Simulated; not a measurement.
Born–Oppenheimer molecular dynamics of H4NOSi (7 atoms, charge 0, multiplicity 2). It starts at the highest image of a converged band. Of that band: The profile has 2 maxima (images 1, 5) with wells between them (image 2): this band takes more than one step, which may be the mechanism or a detour left from its start path. Neighbouring images differ by up to 1.7 eV, so the band resolves the path poorly. A vibrational analysis at the climbing image gives one clearly imaginary mode, 1127i cm⁻¹: a first-order saddle point.

Method: UKS PBE-D4/def2-SVP.

```yaml
ensemble: NVE (velocity Verlet)
time_step: 0.5 fs
steps_asked: 200
starting_velocities_drawn_for: 300 K
seed: 10194
```

First frame:

```xyz
7
Properties=species:S:1:pos:R:3
N -0.571 0.753 -0.619
Si 0.386 0.762 0.857
O 1.210 -1.029 0.607
H -0.716 1.623 -1.139
H -1.249 0.042 -0.911
H 0.170 -0.850 1.397
H 0.832 -1.369 -0.237
```

(1) How far do the bonds stretch over the last three quarters of this one trajectory? (Pairs bonded in most of those frames.)

Results:

(1) 
| bond | mean (Å) | spread (Å) | shortest | longest |
| --- | --- | --- | --- | --- |
| N1–Si2 | 1.766 | 0.063 | 1.66 | 1.86 |
| N1–H4 | 1.030 | 0.012 | 1.01 | 1.05 |
| N1–H5 | 1.029 | 0.013 | 1.01 | 1.05 |
| O3–H6 | 0.984 | 0.042 | 0.92 | 1.06 |
| O3–H7 | 0.979 | 0.025 | 0.93 | 1.03 |

Mean temperature of the second half: 703 K. The conserved energy stayed within 0.3 meV per atom of its start (net change 0.047 meV per atom), so the integration is sound. The system heated up, since it started high on the potential surface and ran downhill. A run of 0.1 ps of so small a system gives no equilibrium averages.

Time of the run: 3.2 min on 2 threads of Arm Neoverse V2, with other jobs on the host, peak memory 0.12 GiB.
